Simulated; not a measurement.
Problem. Name a neutral molecule of C, F and H with HOMO energy (B3LYP/def2-TZVPP) between -8.00 and -7.70 eV and HOMO energy (PBE/def2-TZVPP) between -6.70 and -6.40 eV (PBE0-D4/def2-TZVP geometry).

Solution. `C[C@@]1(F)C[C@H]1F` (-7.80 eV, -6.49 eV); `CC1(F)C=C1` (-7.87 eV, -6.63 eV); `CC1=CC1F` (-7.76 eV, -6.58 eV). Other molecules can fit too; these were computed, each in one conformer that needn't be the lowest.

B3LYP here is the variant with VWN-RPA as its local correlation; programs differ in this.

Wall times of runs on species here: PBE0-D4/def2-TZVP vibrational analysis (2 runs), 2.4 to 3.4 min each. They ran on 2 threads of Arm Neoverse V1 or Arm Neoverse V2. Shared hosts; development build.
